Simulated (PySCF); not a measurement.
PySCF job for CS2, SMILES S=C=S (connectivity only; charge and spin as stated), charge -1, multiplicity 2, PBE/def2-TZVPD. Geometry: PBE0-D3(BJ)/def2-TZVPD. The multiplicity is an assumed one; other spin states were not compared.

```python
import numpy as np
from pyscf import gto, scf, dft, lo
from pyscf.data import radii
from pyscf.prop.polarizability import uks as pol

mol = gto.M(
    atom='''
    S     0.00000000   -1.54906859    0.07705703
    C     0.00000000    0.00000000   -0.41097082
    S     0.00000000    1.54906859    0.07705703
    ''',
    basis='def2-TZVPD',
    charge=-1,
    spin=1,
    max_memory=1600,
    verbose=4,
)
mf = dft.UKS(mol, xc='pbe').density_fit(auxbasis='def2-universal-jkfit')
mf.grids.level = 3
mf.conv_tol = 1e-10
mf.max_cycle = 100
mf.kernel()
fine, coarse = mf.grids, dft.Grids(mol).set(level=1).build(with_non0tab=True)
for _ in range(3):  # follow internal instabilities
    mf.grids = coarse
    mo, _, stable, _ = mf.stability(return_status=True, nroots=4)
    mf.grids = fine
    if stable:
        break
    mf.kernel(mf.make_rdm1(mo, mf.mo_occ))
mf.analyze()

# [left out here: the lines that compute and print the populations, bond orders and multipoles]
```

Program output:

```
PySCF version 2.14.0

[INPUT] verbose = 4
[INPUT] num. atoms = 3
[INPUT] num. electrons = 39
[INPUT] charge = -1
[INPUT] spin (= nelec alpha-beta = 2S) = 1
[INPUT] symmetry False subgroup None
[INPUT] Mole.unit = angstrom
[INPUT] Symbol           X                Y                Z      unit          X                Y                Z       unit  Magmom
[INPUT]  1 S      0.000000000000  -1.549068590000   0.077057030000 AA    0.000000000000  -2.927315383266   0.145616682672 Bohr   0.0
[INPUT]  2 C      0.000000000000   0.000000000000  -0.410970820000 AA    0.000000000000   0.000000000000  -0.776622294988 Bohr   0.0
[INPUT]  3 S      0.000000000000   1.549068590000   0.077057030000 AA    0.000000000000   2.927315383266   0.145616682672 Bohr   0.0

nuclear repulsion = 106.284047168618
number of shells = 45
number of NR pGTOs = 196
number of NR cGTOs = 129
basis = def2-TZVPD
ecp = {}


[settings echo left out]
init E= -834.371165356137
  alpha nocc = 20  HOMO = -0.156339298171495  LUMO = -0.128555672913397
  beta  nocc = 19  HOMO = -0.265506339213001  LUMO = -0.156339298171495

WARN: HOMO -0.156339298171495 >= LUMO -0.156339298171495

cycle= 1 E= -834.114179678792  delta_E= 0.257  |g|= 0.252  |ddm|= 1.25
  alpha nocc = 20  HOMO = 0.129850402346995  LUMO = 0.141863076493043
  beta  nocc = 19  HOMO = 0.0567003176782422  LUMO = 0.138834275280686
  HOMO = 0.129850402347  LUMO = 0.138834275281  gap/eV = 0.24446
cycle= 2 E= -833.858345487293  delta_E= 0.256  |g|= 0.642  |ddm|= 49.9
  alpha nocc = 20  HOMO = 0.0595333905870739  LUMO = 0.0990312125237648
  beta  nocc = 19  HOMO = -0.00837295623940376  LUMO = 0.0882392222395026
  HOMO = 0.0595333905871  LUMO = 0.0882392222395  gap/eV = 0.78113
cycle= 3 E= -834.14948526041  delta_E= -0.291  |g|= 0.186  |ddm|= 49.1
  alpha nocc = 20  HOMO = 0.0569787757865932  LUMO = 0.0981076114721003
  beta  nocc = 19  HOMO = -0.0248301911954423  LUMO = 0.0881811469335549
  HOMO = 0.0569787757866  LUMO = 0.0881811469336  gap/eV = 0.84906
[...]
spin_pop of  0 S 4s        0.00666
spin_pop of  0 S 5s        0.00425
spin_pop of  0 S 6s        0.00203
spin_pop of  0 S 2px      -0.00000
spin_pop of  0 S 2py      -0.00000
spin_pop of  0 S 2pz       0.00002
spin_pop of  0 S 3px      -0.01244
spin_pop of  0 S 3py      -0.00976
spin_pop of  0 S 3pz       0.19071
spin_pop of  0 S 4px       0.00007
spin_pop of  0 S 4py       0.00093
spin_pop of  0 S 4pz       0.00918
spin_pop of  0 S 5px       0.00001
spin_pop of  0 S 5py       0.00024
spin_pop of  0 S 5pz       0.00138
spin_pop of  0 S 6px      -0.00000
spin_pop of  0 S 6py       0.00003
spin_pop of  0 S 6pz       0.00108
spin_pop of  0 S 7px      -0.00000
spin_pop of  0 S 7py       0.00002
spin_pop of  0 S 7pz       0.00052
spin_pop of  0 S 3dxy     -0.00019
spin_pop of  0 S 3dyz      0.00474
spin_pop of  0 S 3dz^2     0.00260
spin_pop of  0 S 3dxz      0.00001
spin_pop of  0 S 3dx2-y2    0.00044
spin_pop of  0 S 4dxy      0.00003
spin_pop of  0 S 4dyz      0.00146
spin_pop of  0 S 4dz^2     0.00047
spin_pop of  0 S 4dxz      0.00001
spin_pop of  0 S 4dx2-y2   -0.00000
spin_pop of  0 S 5dxy     -0.00000
spin_pop of  0 S 5dyz      0.00291
spin_pop of  0 S 5dz^2     0.00052
spin_pop of  0 S 5dxz      0.00000
spin_pop of  0 S 5dx2-y2    0.00002
spin_pop of  0 S 4f-3      0.00006
spin_pop of  0 S 4f-2      0.00001
spin_pop of  0 S 4f-1     -0.00002
spin_pop of  0 S 4f+0      0.00004
spin_pop of  0 S 4f+1     -0.00002
spin_pop of  0 S 4f+2      0.00014
spin_pop of  0 S 4f+3      0.00000
spin_pop of  1 C 1s       -0.00001
spin_pop of  1 C 2s        0.09952
spin_pop of  1 C 3s        0.01140
spin_pop of  1 C 4s        0.00175
spin_pop of  1 C 5s        0.00228
spin_pop of  1 C 6s        0.00179
spin_pop of  1 C 2px       0.02552
spin_pop of  1 C 2py       0.00394
spin_pop of  1 C 2pz       0.42943
spin_pop of  1 C 3px      -0.00001
spin_pop of  1 C 3py      -0.00007
spin_pop of  1 C 3pz       0.00259
spin_pop of  1 C 4px       0.00001
spin_pop of  1 C 4py       0.00001
spin_pop of  1 C 4pz       0.00052
spin_pop of  1 C 3dxy     -0.00004
spin_pop of  1 C 3dyz     -0.00026
spin_pop of  1 C 3dz^2    -0.00117
spin_pop of  1 C 3dxz     -0.00041
spin_pop of  1 C 3dx2-y2    0.00032
spin_pop of  1 C 4dxy     -0.00001
spin_pop of  1 C 4dyz     -0.00004
spin_pop of  1 C 4dz^2     0.00054
spin_pop of  1 C 4dxz     -0.00001
spin_pop of  1 C 4dx2-y2    0.00046
spin_pop of  1 C 5dxy      0.00002
spin_pop of  1 C 5dyz     -0.00004
spin_pop of  1 C 5dz^2     0.00349
spin_pop of  1 C 5dxz      0.00001
spin_pop of  1 C 5dx2-y2    0.00148
spin_pop of  1 C 4f-3     -0.00003
spin_pop of  1 C 4f-2      0.00000
spin_pop of  1 C 4f-1     -0.00016
spin_pop of  1 C 4f+0      0.00015
spin_pop of  1 C 4f+1     -0.00003
spin_pop of  1 C 4f+2      0.00067
spin_pop of  1 C 4f+3     -0.00001
spin_pop of  2 S 1s       -0.00000
spin_pop of  2 S 2s        0.00000
spin_pop of  2 S 3s        0.00003
spin_pop of  2 S 4s        0.00666
spin_pop of  2 S 5s        0.00425
spin_pop of  2 S 6s        0.00203
spin_pop of  2 S 2px      -0.00000
spin_pop of  2 S 2py      -0.00000
spin_pop of  2 S 2pz       0.00002
spin_pop of  2 S 3px      -0.01244
spin_pop of  2 S 3py      -0.00976
spin_pop of  2 S 3pz       0.19071
spin_pop of  2 S 4px       0.00007
spin_pop of  2 S 4py       0.00093
spin_pop of  2 S 4pz       0.00918
spin_pop of  2 S 5px       0.00001
spin_pop of  2 S 5py       0.00024
spin_pop of  2 S 5pz       0.00138
spin_pop of  2 S 6px      -0.00000
spin_pop of  2 S 6py       0.00003
spin_pop of  2 S 6pz       0.00108
spin_pop of  2 S 7px      -0.00000
spin_pop of  2 S 7py       0.00002
spin_pop of  2 S 7pz       0.00052
spin_pop of  2 S 3dxy     -0.00019
spin_pop of  2 S 3dyz      0.00474
spin_pop of  2 S 3dz^2     0.00260
spin_pop of  2 S 3dxz      0.00001
spin_pop of  2 S 3dx2-y2    0.00044
spin_pop of  2 S 4dxy      0.00003
spin_pop of  2 S 4dyz      0.00146
spin_pop of  2 S 4dz^2     0.00047
spin_pop of  2 S 4dxz      0.00001
spin_pop of  2 S 4dx2-y2   -0.00000
spin_pop of  2 S 5dxy     -0.00000
spin_pop of  2 S 5dyz      0.00291
spin_pop of  2 S 5dz^2     0.00052
spin_pop of  2 S 5dxz      0.00000
spin_pop of  2 S 5dx2-y2    0.00002
spin_pop of  2 S 4f-3      0.00006
spin_pop of  2 S 4f-2      0.00001
spin_pop of  2 S 4f-1     -0.00002
spin_pop of  2 S 4f+0      0.00004
spin_pop of  2 S 4f+1     -0.00002
spin_pop of  2 S 4f+2      0.00014
spin_pop of  2 S 4f+3      0.00000
 ** Mulliken Spin Density (per atom)  **
spin density of  0 S =      0.20819
spin density of  1 C =      0.58363
spin density of  2 S =      0.20819
 ** Mulliken pop alpha/beta on meta-lowdin orthogonal AOs **
 ** Mulliken pop       alpha | beta **
pop of  0 S 1s        0.99999 | 0.99999
pop of  0 S 2s        0.99980 | 0.99980
pop of  0 S 3s        0.88594 | 0.88591
pop of  0 S 4s        0.01066 | 0.00400
pop of  0 S 5s        0.00467 | 0.00043
pop of  0 S 6s        0.00227 | 0.00024
pop of  0 S 2px       0.99992 | 0.99992
pop of  0 S 2py       0.99991 | 0.99991
pop of  0 S 2pz       0.99994 | 0.99992
pop of  0 S 3px       0.77218 | 0.78462
pop of  0 S 3py       0.59586 | 0.60562
pop of  0 S 3pz       0.93931 | 0.74859
pop of  0 S 4px       0.00160 | 0.00154
pop of  0 S 4py       0.00324 | 0.00231
pop of  0 S 4pz       0.01135 | 0.00217
pop of  0 S 5px       0.00022 | 0.00021
pop of  0 S 5py       0.00146 | 0.00122
pop of  0 S 5pz       0.00176 | 0.00038
pop of  0 S 6px       0.00000 | 0.00000
pop of  0 S 6py       0.00017 | 0.00014
pop of  0 S 6pz       0.00110 | 0.00002
pop of  0 S 7px       0.00003 | 0.00003
pop of  0 S 7py       0.00007 | 0.00006
pop of  0 S 7pz       0.00055 | 0.00003
pop of  0 S 3dxy      0.00205 | 0.00224
pop of  0 S 3dyz      0.00814 | 0.00339
pop of  0 S 3dz^2     0.00370 | 0.00110
pop of  0 S 3dxz      0.00019 | 0.00019
pop of  0 S 3dx2-y2    0.00384 | 0.00340
pop of  0 S 4dxy      0.00029 | 0.00026
pop of  0 S 4dyz      0.00184 | 0.00038
pop of  0 S 4dz^2     0.00056 | 0.00009
pop of  0 S 4dxz      0.00002 | 0.00002
pop of  0 S 4dx2-y2    0.00012 | 0.00012
pop of  0 S 5dxy      0.00042 | 0.00043
pop of  0 S 5dyz      0.00338 | 0.00047
pop of  0 S 5dz^2     0.00060 | 0.00008
pop of  0 S 5dxz      0.00001 | 0.00001
pop of  0 S 5dx2-y2    0.00030 | 0.00028
pop of  0 S 4f-3      0.00019 | 0.00014
pop of  0 S 4f-2      0.00005 | 0.00005
pop of  0 S 4f-1      0.00017 | 0.00019
pop of  0 S 4f+0      0.00013 | 0.00009
pop of  0 S 4f+1      0.00000 | 0.00002
pop of  0 S 4f+2      0.00025 | 0.00011
pop of  0 S 4f+3      0.00010 | 0.00010
pop of  1 C 1s        0.99993 | 0.99994
pop of  1 C 2s        0.65693 | 0.55740
pop of  1 C 3s        0.01442 | 0.00302
pop of  1 C 4s        0.00248 | 0.00073
pop of  1 C 5s        0.00237 | 0.00009
pop of  1 C 6s        0.00191 | 0.00012
pop of  1 C 2px       0.44298 | 0.41746
pop of  1 C 2py       0.51841 | 0.51447
pop of  1 C 2pz       0.81819 | 0.38876
pop of  1 C 3px       0.00003 | 0.00004
pop of  1 C 3py       0.00347 | 0.00354
pop of  1 C 3pz       0.00288 | 0.00029
pop of  1 C 4px       0.00003 | 0.00002
pop of  1 C 4py       0.00053 | 0.00052
pop of  1 C 4pz       0.00061 | 0.00009
pop of  1 C 3dxy      0.00124 | 0.00129
pop of  1 C 3dyz      0.00210 | 0.00236
pop of  1 C 3dz^2     0.00074 | 0.00191
pop of  1 C 3dxz      0.00040 | 0.00081
pop of  1 C 3dx2-y2    0.00244 | 0.00212
pop of  1 C 4dxy      0.00005 | 0.00005
pop of  1 C 4dyz      0.00003 | 0.00007
pop of  1 C 4dz^2     0.00055 | 0.00001
pop of  1 C 4dxz      0.00000 | 0.00001
pop of  1 C 4dx2-y2    0.00051 | 0.00005
pop of  1 C 5dxy      0.00045 | 0.00043
pop of  1 C 5dyz      0.00056 | 0.00060
pop of  1 C 5dz^2     0.00363 | 0.00014
pop of  1 C 5dxz      0.00006 | 0.00006
pop of  1 C 5dx2-y2    0.00157 | 0.00009
pop of  1 C 4f-3      0.00092 | 0.00095
pop of  1 C 4f-2      0.00000 | 0.00000
pop of  1 C 4f-1      0.00037 | 0.00053
pop of  1 C 4f+0      0.00052 | 0.00038
pop of  1 C 4f+1      0.00001 | 0.00004
pop of  1 C 4f+2      0.00136 | 0.00069
pop of  1 C 4f+3      0.00055 | 0.00056
pop of  2 S 1s        0.99999 | 0.99999
pop of  2 S 2s        0.99980 | 0.99980
pop of  2 S 3s        0.88594 | 0.88591
pop of  2 S 4s        0.01066 | 0.00400
pop of  2 S 5s        0.00467 | 0.00043
pop of  2 S 6s        0.00227 | 0.00024
pop of  2 S 2px       0.99992 | 0.99992
pop of  2 S 2py       0.99991 | 0.99991
pop of  2 S 2pz       0.99994 | 0.99992
pop of  2 S 3px       0.77218 | 0.78462
pop of  2 S 3py       0.59586 | 0.60562
pop of  2 S 3pz       0.93931 | 0.74859
pop of  2 S 4px       0.00160 | 0.00154
pop of  2 S 4py       0.00324 | 0.00231
pop of  2 S 4pz       0.01135 | 0.00217
pop of  2 S 5px       0.00022 | 0.00021
pop of  2 S 5py       0.00146 | 0.00122
pop of  2 S 5pz       0.00176 | 0.00038
pop of  2 S 6px       0.00000 | 0.00000
pop of  2 S 6py       0.00017 | 0.00014
pop of  2 S 6pz       0.00110 | 0.00002
pop of  2 S 7px       0.00003 | 0.00003
pop of  2 S 7py       0.00007 | 0.00006
pop of  2 S 7pz       0.00055 | 0.00003
pop of  2 S 3dxy      0.00205 | 0.00224
pop of  2 S 3dyz      0.00814 | 0.00339
pop of  2 S 3dz^2     0.00370 | 0.00110
pop of  2 S 3dxz      0.00019 | 0.00019
pop of  2 S 3dx2-y2    0.00384 | 0.00340
pop of  2 S 4dxy      0.00029 | 0.00026
pop of  2 S 4dyz      0.00184 | 0.00038
pop of  2 S 4dz^2     0.00056 | 0.00009
pop of  2 S 4dxz      0.00002 | 0.00002
pop of  2 S 4dx2-y2    0.00012 | 0.00012
pop of  2 S 5dxy      0.00042 | 0.00043
pop of  2 S 5dyz      0.00338 | 0.00047
pop of  2 S 5dz^2     0.00060 | 0.00008
pop of  2 S 5dxz      0.00001 | 0.00001
pop of  2 S 5dx2-y2    0.00030 | 0.00028
pop of  2 S 4f-3      0.00019 | 0.00014
pop of  2 S 4f-2      0.00005 | 0.00005
pop of  2 S 4f-1      0.00017 | 0.00019
pop of  2 S 4f+0      0.00013 | 0.00009
pop of  2 S 4f+1      0.00000 | 0.00002
pop of  2 S 4f+2      0.00025 | 0.00011
pop of  2 S 4f+3      0.00010 | 0.00010
In total            20.00000 | 19.00000
 [note: PySCF takes these on meta-Lowdin orbitals]
 ** Mulliken atomic charges   ( Nelec_alpha | Nelec_beta ) **
charge of  0S =     -0.30858  (     8.25838      8.05020 )
charge of  1C =     -0.38284  (     3.48323      2.89960 )
charge of  2S =     -0.30858  (     8.25838      8.05020 )

WARN: System has nonzero charge -1; the dipole moment is origin-dependent.
Location of origin: [0. 0. 0.]

Dipole moment(X, Y, Z, Debye): -0.00000,  0.00000, -0.13160
Mulliken charges [-0.555   0.1099 -0.555 ] spin [0.2    0.6001 0.2   ]
lowdin charges [ 0.2539 -1.5078  0.2539] spin [0.2581 0.4838 0.2581]
meta_lowdin charges [-0.3086 -0.3828 -0.3086] spin [0.2082 0.5836 0.2082]
bond order S1-C2: Mayer 1.669, Wiberg (Lowdin) 3.170
bond order S1-S3: Mayer 0.264, Wiberg (Lowdin) 0.773
bond order C2-S3: Mayer 1.669, Wiberg (Lowdin) 3.170
dipole / D [-0.      0.     -0.1316] traceless quadrupole (Buckingham) / D A [[  8.018  -0.     -0.   ]
 [ -0.    -10.626   0.   ]
 [ -0.      0.      2.608]]
ESP charges [-0.4913 -0.0174 -0.4913]
Isotropic polarizability 98.1331079039
Polarizability anisotropy 81.5268483521
```

The calculation finished and met its thresholds.
